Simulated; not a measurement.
We consider zinc-blende HgSe, described by r²SCAN (PAW).

Run with plane-wave cutoff 600 eV, 24×24×24 k mesh, Fermi–Dirac smearing 0.05 eV, finite displacements, scalar-relativistic PAW data made under PBE.

Computed at the level's own relaxed cell.

```
HgSe
1.0
    0.00000     3.09160     3.09160
    3.09160     0.00000     3.09160
    3.09160     3.09160     0.00000
Hg Se
1 1
Cartesian
  0.00000   0.00000   0.00000
  4.63740   4.63740   4.63740
```

Harmonic phonon frequencies (cm⁻¹; i marks an imaginary mode; at Γ without the LO shift):

```tsv
q point	frequencies
Γ	0 0 0 115 115 115
X	…
L	19 19 84 141 141 175
```

**Question.** What belongs in the gaps?

**Answer.** 
- X, frequencies: 12 12 95 162 162 165

No imaginary mode appears at these points.

Note: the solid has no gap at this level, which affects its response.
